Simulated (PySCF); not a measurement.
## Electric field gradients and quadrupole coupling constants

Compound: C₃H₅O₂P.
Z-matrix (Å and degrees, GFN2-xTB geometry), rows numbered from 1:
```
C 
O   1  1.4077
C   2  1.3805  1  114.10
P   3  1.9257  2  113.87  1   -68.46
C   4  1.6390  3   95.56  2   -70.99
O   5  1.1604  4  174.23  3   179.11
H   1  1.0959  2  111.08  3   -60.44
H   1  1.0873  2  106.66  3   179.82
H   1  1.0974  2  110.69  3    60.60
H   3  1.0907  2  107.63  1   170.57
H   3  1.0999  2  112.08  1    50.02
```

Field gradients from the PBE0/pcSseg-1 density (PySCF, non-relativistic), principal values in atomic units, ordered |Vxx| ≤ |Vyy| ≤ |Vzz|:

```tsv
atom	Vxx	Vyy	Vzz
O2	-0.0581	-1.9243	1.9824
O6	0.1143	0.5703	-0.6846
```

Question: Find the asymmetry η = (Vxx − Vyy)/Vzz and the couplings χ = eQV/h (234.96 MHz × Q in barn × V in au), with Q(17O) = −0.0256 b.

Answer: 
| atom | environment | nucleus | η | χzz (MHz) | χxx (MHz) | χyy (MHz) |
| --- | --- | --- | --- | --- | --- | --- |
| O2 | ether oxygen | 17O | 0.94 | -11.92 | 0.35 | 11.57 |
| O6 | oxygen bonded to C | 17O | 0.67 | 4.118 | -0.687 | -3.430 |

At O2 η is above 0.9: Vyy and Vzz are nearly equal in size and opposite in sign, so a small change could swap them and flip the sign of χzz. The tensor is traceless: Vxx + Vyy + Vzz = 0.

Question: What is Vzz at O2 in SI units (1 au = 9.71736 × 10²¹ V/m²)?

Answer: 1.9824 au = 19.263 × 10²¹ V/m².

Question: What couplings would deuterons (Q(2H) = 0.00286 b) have in place of the hydrogens, at this geometry?

Answer: 
| atom | bonded to | bond length (Å) | Vzz (au) | η | χzz (kHz) |
| --- | --- | --- | --- | --- | --- |
| H7 | C1 | 1.096 | 0.2915 | 0.09 | 196 |
| H8 | C1 | 1.087 | 0.3077 | 0.07 | 207 |
| H9 | C1 | 1.097 | 0.2838 | 0.08 | 191 |
| H10 | C3 | 1.091 | 0.2989 | 0.04 | 201 |
| H11 | C3 | 1.100 | 0.2823 | 0.07 | 190 |

Isolated species at its GFN2-xTB geometry (one conformer only). GFN2-xTB bond lengths can be off by several hundredths of an ångström, more for odd bonds, and the gradients follow them. A larger basis could move these couplings by a tenth or more.

These values come from a run that also computed NMR shieldings. Cost: about 40 s of CPU time on one thread; the machine was shared, so the figure is rough.
